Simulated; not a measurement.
Ideal-gas functions of ClH₃Si (`[SiH3]Cl`) at 298.15 K and 1 bar, from a frequency run at PBE0-D4/def2-TZVP.

Molar mass 66.56 g/mol, point group C3v (symmetry number 3), electronic degeneracy 1, moments of inertia 5.961, 76.605, 76.605 u Å². Harmonic wavenumbers (cm⁻¹, unscaled): 552, 656, 656, 944, 947, 947, 2247, 2260, 2260.

Use S(trans) = R[1.5 ln M + 2.5 ln T − 1.1517]; rotational temperatures θ = 24.2544 K / I; S(rot) = R[ln(√π/σ · √(T³/θAθBθC)) + 1.5]; for each mode x = 1.438777 ν̃/T, S = R[x/(eˣ − 1) − ln(1 − e⁻ˣ)] and H = RT x/(eˣ − 1); 1 cm⁻¹ = 0.0119627 kJ/mol; R = 8.31446 J/(mol·K).

Task: By hand: the entropy, in J/(mol·K).

Result: Translation 161.2. Rotation: θ = 4.0688, 0.3166, 0.3166 K, giving 82.9. Vibration, mode by mode: 2.26, 1.52, 1.52, 0.49, 0.48, 0.48, 0.00, 0.00, 0.00, in all 6.8. Electronic 0.0. Sum 250.9 J/(mol·K).

Task: By hand: H − E and G − E in kJ/mol, counted from the electronic energy.

Result: Zero-point energy ½ × 11469 × 0.0119627 = 68.6; thermal vibration 1.5; translation, rotation and pV give 4 RT = 9.9. H − E = 80.0 kJ/mol, and G − E = 80.0 − 298.15 × 250.9/1000 = 5.2 kJ/mol.

Vibration gives 3 % of the entropy.

Wall times of runs on this molecule (5 atoms): PBE0-D4/def2-TZVP relaxation, 5.5 s; PBE0-D4/def2-TZVP vibrational analysis, 13 s. They ran on 2 threads (processor not recorded). The program was a development build.
